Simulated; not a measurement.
A rate constant, worked out

An elementary step of CH₇NSi, closed shell (CH₇NSi ([CH3][SiH2][NH2]) → CH₅NSi ([CH3][SiH][NH]) + H₂; Si–H, N–H broken or loosened, H–H formed or tightened). The start structure is the reactant molecule, and the electronic barrier above it is 3.490 eV by CCSD(T) at an estimated basis limit (MP2 extrapolated from triple and quadruple zeta, plus CCSD(T) − MP2 in triple zeta). Computed with an electronic-structure code (basis: def2-TZVPP and def2-QZVPP); correlated methods freeze the cores. Extrapolation: Hartree–Fock as exp(−7.88 √X), correlation as X^−2.97. Harmonic wavenumbers at PBE0-D4/def2-TZVP, in cm⁻¹:

Start: 150, 164, 266, 407, 500, 655, 687, 745, 834, 876, 894, 952, 978, 1276, 1448, 1450, 1585, 2158, 2211, 3049, 3129, 3142, 3598, 3689.

Saddle: 1324i, 139, 210, 305, 402, 592, 655, 707, 749, 778, 854, 895, 1099, 1161, 1270, 1430, 1439, 1839, 2024, 2177, 3043, 3124, 3158, 3650.

Problem. Work out the transition-state-theory rate constant at 800 K from these numbers alone (harmonic vibrations; rotation, path degeneracy and anharmonicity left out), and the Wigner tunnelling factor. Use 1 cm⁻¹ = 1.2398 × 10⁻⁴ eV and k_B = 8.617 × 10⁻⁵ eV/K.

Solution. Zero-point energies, half the sums: start 34843/2 cm⁻¹ = 2.1600 eV; saddle, real modes only, 31700/2 cm⁻¹ = 1.9651 eV.
Barrier with zero-point energy: 3.490 + 1.9651 − 2.1600 = 3.2951 eV.
k_BT = 0.06894 eV, so the barrier is 47.80 k_BT.
Vibrational partition functions from the zero-point level, ln q = −Σ ln(1 − exp(−hν/k_BT)): start 7.436, saddle 7.005.
k = (k_BT/h) exp(ln q‡ − ln q) exp(−E0/k_BT), with log₁₀(k_BT/h in s⁻¹) = 13.22: log₁₀ k = 13.22 + (-0.431 − 47.80)/2.3026 = -7.73, so k ≈ 2 × 10^(-8) s⁻¹.
Wigner factor: 1 + (hν‡/k_BT)²/24 = 1 + (2.38)²/24 = 1.24. A change of 1 kcal/mol (0.043 eV) in the barrier would change k by a factor of 1.9 at this temperature.

The T1 diagnostic stays at or below 0.017.

Labels in which every atom is bracketed show which atoms are joined, not bond orders.

For scale, one of the runs: CCSD(T)/def2-TZVPP, 202 basis functions, launched by `dft run in.yaml --threads 2 --pin off --events-out ev --progress --plain --max-ram 4352MiB`. Hardware: 2 CPU threads of an Arm Neoverse N1, shared host. Wall time 83 s; peak host memory 2.5 GiB.
